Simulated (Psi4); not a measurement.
**C2H6N− (SMILES C[N-]C): DSD-PBEP86/def2-SVPD (density fitting for correlation)**

Aim: the energy change on altering one bond length of C2H6N− at DSD-PBEP86/def2-SVPD (density fitting for correlation), from 2 runs. 

The calculation is run with Psi4 1.11.

2 further runs of the same task are left out: 2 set aside as unsound or not needed.

### Step 1. The molecule

The species is C2H6N− (9 atoms), meant as a singlet with charge -1. As SMILES, `C[N-]C`. Geometry: relaxed at PBE0-D4/def2-TZVPD.

Bond lengths: C1–N2 1.402 Å, N2–C3 1.402 Å, C1–H4 1.136 Å, C1–H5 1.102 Å, C1–H6 1.136 Å, C3–H7 1.136 Å, C3–H8 1.102 Å, C3–H9 1.136 Å. Some angles: C1–N2–C3 108.9°, N2–C1–H4 114.8°, N2–C1–H5 111.8°, N2–C1–H6 114.8°, N2–C3–H7 114.8°, N2–C3–H8 111.8°, N2–C3–H9 114.8°, H4–C1–H5 105.9°, H4–C1–H6 102.7°, H5–C1–H6 105.9°.

### Step 2. A single-point energy at DSD-PBEP86/def2-SVPD (density fitting for correlation)

Contents of c2h6n.json:

```json
{
 "schema_name": "qcschema_input",
 "schema_version": 1,
 "molecule": {
  "schema_name": "qcschema_molecule",
  "schema_version": 2,
  "symbols": ["C", "N", "C", "H", "H", "H", "H", "H", "H"],
  "geometry": [-0.40723598, 1.54088268, -1.46113624, 0.89440737, -0.75683531, -1.24740821, 0.5858151, -1.6918718, 1.21225931, -2.51446958, 1.42107405, -1.07298649, -0.22393255, 2.35875615, -3.36730298, 0.23716063, 3.07023803, -0.1007224, -1.44998686, -2.04392778, 1.79240523, 1.57697645, -3.50355224, 1.48041145, 1.30145438, -0.39476379, 2.76466932],
  "molecular_charge": -1,
  "molecular_multiplicity": 1,
  "fix_symmetry": "c1"
 },
 "driver": "energy",
 "model": {
  "method": "dsd-pbep86",
  "basis": "def2-SVPD"
 },
 "keywords": {
  "puream": true,
  "e_convergence": 1e-09,
  "d_convergence": 1e-08,
  "scf_type": "pk",
  "dft_radial_points": 99,
  "dft_spherical_points": 590,
  "num_frozen_docc": 3
 }
}
```

Run with:

```bash
$ psi4 --qcschema c2h6n.json -n 1 --memory 1600MB
```

stdout:

```text
[...]
  Running in c1 symmetry.
[...]
  Nuclear repulsion =   77.545031487412089
[...]
  Multiplicity = 1
[...]
  Nalpha       = 13
  Nbeta        = 13
[...]
    Number of basis functions: 108
[...]
   @RKS iter   1:  -133.58454600207929   -3.44358e-01   6.30409e-03 ADIIS/DIIS
[...]
   @RKS iter  11:  -133.86006698685819   -9.09495e-12   2.94070e-09 DIIS
[...]
    Orbital Energies [Eh]
    ---------------------
    Doubly Occupied:
       1A    -14.804575     2A    -10.664966     3A    -10.664959
       4A     -0.817585     5A     -0.621565     6A     -0.498428
       7A     -0.332008     8A     -0.322209     9A     -0.307725
      10A     -0.247530    11A     -0.225988    12A     -0.088999
      13A     -0.009068
[...]
  @RKS Final Energy:  -133.86006698685819
   => Energetics <=
    Nuclear Repulsion Energy =             77.5450314874120892
    One-Electron Energy =                -339.4814243259830278
    Two-Electron Energy =                 133.8325710758845730
    DFT Exchange-Correlation Energy =      -5.7562452241718178
    Empirical Dispersion Energy =           0.0000000000000000
    VV10 Nonlocal Energy =                  0.0000000000000000
    Total Energy =                       -133.8600669868581861
[...]
 Multipole Moments:
 ------------------------------------------------------------------------------------
     Multipole            Electronic (a.u.)      Nuclear  (a.u.)        Total (a.u.)
 ------------------------------------------------------------------------------------
 L = 1.  Multiply by 2.5417464519 to convert [e a0] to [Debye]
 Dipole X            :          1.1745975           -1.4511423           -0.2765447
 Dipole Y            :         -0.9936690            1.2278540            0.2341850
 Dipole Z            :         -1.6379301            2.0238398            0.3859097
 Magnitude           :                                                    0.5293826
[...]
```

The result, in JSON:

```text
{
 "driver": "energy",
 "model": {
  "method": "dsd-pbep86",
  "basis": "def2-SVPD"
 },
 "success": true,
 "return_result": -134.13127275012,
 "properties": {
  "calcinfo_nbasis": 108,
  "calcinfo_nmo": 108,
  "calcinfo_nalpha": 13,
  "calcinfo_nbeta": 13,
  "calcinfo_natom": 9,
  "nuclear_repulsion_energy": 77.54503148741209,
  "return_energy": -134.13127275012,
  "scf_one_electron_energy": -339.481424325983,
  "scf_two_electron_energy": 133.83257107588457,
  "scf_xc_energy": -5.756245224171818,
  "scf_dipole_moment": [-0.27654473989484707, 0.2341850236092038, 0.38590969279248943],
  "scf_total_energy": -133.8600669868582,
  "scf_iterations": 11
 }
}
```

Run time: 19 s. Hardware: 1 thread of Intel Xeon 6975P-C (Granite Rapids), shared host; peak memory 0.6 GiB.

### Step 3. The distorted shape, same level

Contents of c2h6n.xyz:

```xyz
9
C2H6N
C      1.077292     1.038966    -1.141609
N      1.766092    -0.176934    -1.028509
C      1.602792    -0.671734     0.273091
H     -0.037808     0.975566    -0.936209
H      1.174292     1.471766    -2.150309
H      1.418292     1.848266    -0.421709
H     -0.767300    -1.081600     0.948500
H      2.127292    -1.630434     0.414991
H      1.981492     0.014666     1.094591
```

Contents of c2h6n.py:

```python
import psi4

psi4.set_memory('1600 MB')
psi4.set_num_threads(1)
psi4.core.set_output_file('output.dat', False)

with open('c2h6n.xyz') as f:
    atoms = ''.join(f.readlines()[2:])
m = psi4.geometry('-1 1\n' + atoms + 'symmetry c1\nno_reorient\nno_com')

psi4.set_options({
    'basis': 'def2-SVPD',
    'reference': 'rks',
    'puream': True,
    'e_convergence': 1e-09,
    'd_convergence': 1e-08,
    'scf_type': 'pk',
    'dft_radial_points': 99,
    'dft_spherical_points': 590,
    'num_frozen_docc': 3,
})

e, wfn = psi4.energy('DSD-PBEP86', molecule=m, return_wfn=True)
print(f'total energy {e:.8f} hartree = {e * 27.211386:.5f} eV')
```

Run with:

```bash
$ python c2h6n.py
```

output.dat:

```text
[...]
  Running in c1 symmetry.
[...]
  Nuclear repulsion =   74.757253722120481
[...]
  Multiplicity = 1
[...]
  Nalpha       = 13
  Nbeta        = 13
[...]
    Number of basis functions: 108
[...]
   @RKS iter   1:  -133.42511095568818   -5.33062e-01   6.26807e-03 ADIIS/DIIS
[...]
   @RKS iter  14:  -133.76045079651243   -1.53477e-12   2.35599e-09 DIIS
[...]
    Orbital Energies [Eh]
    ---------------------
    Doubly Occupied:
       1A    -14.932863     2A    -10.753433     3A    -10.714700
       4A     -0.897565     5A     -0.667762     6A     -0.537153
       7A     -0.390082     8A     -0.376608     9A     -0.341755
      10A     -0.286968    11A     -0.198467    12A     -0.146081
      13A     -0.033971
[...]
  @RKS Final Energy:  -133.76045079651243
   => Energetics <=
    Nuclear Repulsion Energy =             74.7572537221204811
    One-Electron Energy =                -332.4061627417777913
    Two-Electron Energy =                 129.5822468455747014
    DFT Exchange-Correlation Energy =      -5.6937886224298158
    Empirical Dispersion Energy =           0.0000000000000000
    VV10 Nonlocal Energy =                  0.0000000000000000
    Total Energy =                       -133.7604507965124299
[...]
 Multipole Moments:
 ------------------------------------------------------------------------------------
     Multipole            Electronic (a.u.)      Nuclear  (a.u.)        Total (a.u.)
 ------------------------------------------------------------------------------------
 L = 1.  Multiply by 2.5417464519 to convert [e a0] to [Debye]
 Dipole X            :        -65.2953539           64.8920764           -0.4032775
 Dipole Y            :         -3.4930191            4.8435268            1.3505077
 Dipole Z            :         25.4301515          -25.4372557           -0.0071041
 Magnitude           :                                                    1.4094517
[...]
```

Standard output:

```text
total energy -134.04298023 hartree = -3647.49528 eV
```

It took 25 s on 1 thread of Intel Xeon 6975P-C (Granite Rapids), shared host; peak memory 0.6 GiB.

### Step 4. Summary of results

Level: DSD-PBEP86/def2-SVPD (density fitting for correlation), 3 core orbitals frozen.

```
                                                              quantity          value
                                             first shape: total energy  -134.13127 Eh
                        first shape: HOMO energy (SCF part's orbitals)       -0.25 eV
                        first shape: LUMO energy (SCF part's orbitals)        6.45 eV
    first shape: HOMO–LUMO gap (to an unbound level, set by the basis)        6.69 eV
                                         distorted shape: total energy  -134.04298 Eh
                    distorted shape: HOMO energy (SCF part's orbitals)       -0.92 eV
                    distorted shape: LUMO energy (SCF part's orbitals)        5.51 eV
distorted shape: HOMO–LUMO gap (to an unbound level, set by the basis)        6.43 eV
     energy change with the C3–H7 bond stretched from 1.136 to 2.498 Å       2.403 eV
```

With the C3–H7 bond stretched from 1.136 to 2.498 Å the energy rises by 2.40 eV (55 kcal/mol). The first shape isn't relaxed at this level, so the change isn't measured from a minimum.
